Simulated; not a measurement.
Solid ammonia, treated with r²SCAN-D4 (plane waves, PAW).

Numerical settings: plane-wave cutoff 560 eV, 8×8×8 k mesh, Fermi–Dirac smearing 0.01 eV, scalar-relativistic PAW data made under PBE.

Shape and atoms are relaxed at each volume.

The direct gap at Γ against volume; x = 100 ln(V/7.502 Å³). One gap is withheld.

```
V (Å³/atom)      x  gap (eV)
-----------  -----  --------
7.202        -4.08     5.188
7.352        -2.02     5.133
7.502         0.00     5.079
7.652         1.98     5.030
7.802         3.92         ?
```

Task: Fit a straight line to the rows shown, give the volume deformation potential and predict the withheld gap.

Result: Means of the 4 rows: x̄ = -1.030, ȳ = 5.1075 eV. Σ(x − x̄)(y − ȳ) = -0.5334 and Σ(x − x̄)² = 20.404, so the slope is -0.0261 eV per unit of x, and dE_g/d ln V = -2.6 eV. At x = 3.92: 5.1075 + (-0.0261) × (3.92 − (-1.030)) = 4.978 eV. The run gives 4.983 eV, 0.005 eV above the line.

Note: the bulk modulus comes from volumes at which shape and atoms were relaxed.
